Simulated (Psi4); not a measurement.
**CH3F (fluoromethane): PBE0/aug-cc-pVQZ (density fitting, sweep point 3)**

Aim: the energy change on altering one bond length of CH3F (fluoromethane) at PBE0/aug-cc-pVQZ (density fitting, sweep point 3), from 2 runs. 

The results are computed with Psi4 1.11.

## (1) The system as given

CH3F has 5 atoms, charge 0, and is taken as a singlet. As SMILES, `CF`. The coordinates come from a PBE0-D4/def2-TZVP relaxation.

Bond lengths: C1–F2 1.376 Å, C1–H3 1.092 Å, C1–H4 1.092 Å, C1–H5 1.092 Å. Angles: F2–C1–H3 109.1°, F2–C1–H4 109.1°, F2–C1–H5 109.1°, H3–C1–H4 109.9°, H3–C1–H5 109.9°, H4–C1–H5 109.9°.

## (2) The energy at PBE0/aug-cc-pVQZ (density fitting, sweep point 3)

calc.inp reads:

```
memory 1.6 GB

molecule {
  C     -0.050700     0.032900     0.007800
  F      1.094100    -0.710500    -0.168600
  H     -0.918700    -0.626900    -0.058000
  H     -0.104800     0.796000    -0.772000
  H     -0.019800     0.508500     0.990700
  symmetry c1
}

set {
  reference            rks
  puream               true
  scf_type             df
  dft_radial_points    99
  dft_spherical_points 590
}

e, wfn = energy('pbe0/aug-cc-pVQZ', return_wfn=True)
```

Launch:

```console
$ psi4 calc.inp calc.out -n 1
```

calc.out, cut to the lines that bear on the results:

```text
[...]
  Running in c1 symmetry.
[...]
  Nuclear repulsion =   37.451250055602642
[...]
  Multiplicity = 1
[...]
  Nalpha       = 9
  Nbeta        = 9
[...]
    Number of basis functions: 298
[...]
   @DF-RKS iter   1:  -139.54972547511827   -3.77363e-01   1.65543e-03 ADIIS/DIIS
[...]
   @DF-RKS iter   7:  -139.66096542021265   -2.11595e-08   8.48664e-08 DIIS
[...]
    Orbital Energies [Eh]
    ---------------------
    Doubly Occupied:
       1A    -24.753043     2A    -10.293019     3A     -1.227865
       4A     -0.723863     5A     -0.509414     6A     -0.502180
       7A     -0.502164     8A     -0.363243     9A     -0.363230
[...]
  @DF-RKS Final Energy:  -139.66096542021265
   => Energetics <=
    Nuclear Repulsion Energy =             37.4512500556026424
    One-Electron Energy =                -266.6348627611486108
    Two-Electron Energy =                 102.3058417536492897
    DFT Exchange-Correlation Energy =     -12.7831944683159868
    Empirical Dispersion Energy =           0.0000000000000000
    VV10 Nonlocal Energy =                  0.0000000000000000
    Total Energy =                       -139.6609654202126478
[...]
 Multipole Moments:
 ------------------------------------------------------------------------------------
     Multipole            Electronic (a.u.)      Nuclear  (a.u.)        Total (a.u.)
 ------------------------------------------------------------------------------------
 L = 1.  Multiply by 2.5417464519 to convert [e a0] to [Debye]
 Dipole X            :          2.4786572           -3.0609235           -0.5822664
 Dipole Y            :         -1.6097426            1.9878344            0.3780918
 Dipole Z            :         -0.3819121            0.4716312            0.0897191
 Magnitude           :                                                    0.7000264
[...]
```

It took 46 s on 1 thread of AMD EPYC 7R43 (Zen 3), shared host; peak memory 1.3 GiB.

## (3) The distorted shape, same level

job.dat reads:

```
memory 1600 MB

molecule molecule1 {
  C     -0.066149    -0.204885    -0.483619
  F      1.078651    -0.948285    -0.660019
  H     -0.934149    -0.864685    -0.549419
  H     -0.120249     0.558215    -1.263419
  H     -0.019800     0.508500     0.990700
  units angstrom
  symmetry c1
}

set basis aug-cc-pVQZ
set puream true
set scf_type df
set dft_radial_points 99
set dft_spherical_points 590

energy("pbe0")
print_variables()
```

Launch:

```console
$ psi4 job.dat job.out -n 1
```

job.out, cut to the lines that bear on the results:

```text
[...]
  Running in c1 symmetry.
[...]
  Nuclear repulsion =   35.934594313606276
[...]
  Multiplicity = 1
[...]
  Nalpha       = 9
  Nbeta        = 9
[...]
    Number of basis functions: 298
[...]
   @DF-RKS iter   1:  -139.45732481439865   -4.18391e-01   1.65049e-03 ADIIS/DIIS
[...]
   @DF-RKS iter   7:  -139.58562399947871   -2.09824e-07   2.58949e-07 DIIS
[...]
    Orbital Energies [Eh]
    ---------------------
    Doubly Occupied:
       1A    -24.771976     2A    -10.339029     3A     -1.242776
       4A     -0.711730     5A     -0.521469     6A     -0.514159
       7A     -0.475457     8A     -0.375230     9A     -0.324116
[...]
  @DF-RKS Final Energy:  -139.58562399947871
   => Energetics <=
    Nuclear Repulsion Energy =             35.9345943136062758
    One-Electron Energy =                -263.4507451995010570
    Two-Electron Energy =                 100.6048350406288563
    DFT Exchange-Correlation Energy =     -12.6743081542127864
    Empirical Dispersion Energy =           0.0000000000000000
    VV10 Nonlocal Energy =                  0.0000000000000000
    Total Energy =                       -139.5856239994787131
[...]
 Multipole Moments:
 ------------------------------------------------------------------------------------
     Multipole            Electronic (a.u.)      Nuclear  (a.u.)        Total (a.u.)
 ------------------------------------------------------------------------------------
 L = 1.  Multiply by 2.5417464519 to convert [e a0] to [Debye]
 Dipole X            :          2.5102356           -3.0472959           -0.5370603
 Dipole Y            :         -1.9532788            2.1975852            0.2443064
 Dipole Z            :         -1.0304880            0.9051133           -0.1253747
 Magnitude           :                                                    0.6031900
[...]
```

Run time: 51 s. Hardware: 1 thread of AMD EPYC 7R43 (Zen 3), shared host; peak memory 1.3 GiB.

## (4) Outcome

At PBE0/aug-cc-pVQZ (density fitting, sweep point 3):

| quantity | value |
| --- | --- |
| first shape: total energy | -139.66097 Eh |
| first shape: dipole moment | 1.78 D |
| first shape: HOMO energy | -9.88 eV |
| first shape: LUMO energy | -0.01 eV |
| first shape: HOMO–LUMO gap | 9.87 eV |
| distorted shape: total energy | -139.58562 Eh |
| distorted shape: dipole moment | 1.53 D |
| distorted shape: HOMO energy | -8.82 eV |
| distorted shape: LUMO energy | -0.79 eV |
| distorted shape: HOMO–LUMO gap | 8.03 eV |
| energy change with the C1–H5 bond stretched from 1.092 to 1.639 Å | 2.050 eV |

**Reading.** With the C1–H5 bond stretched from 1.092 to 1.639 Å the energy rises by 2.05 eV (198 kJ/mol). The first shape isn't relaxed at this level, so the change isn't measured from a minimum.
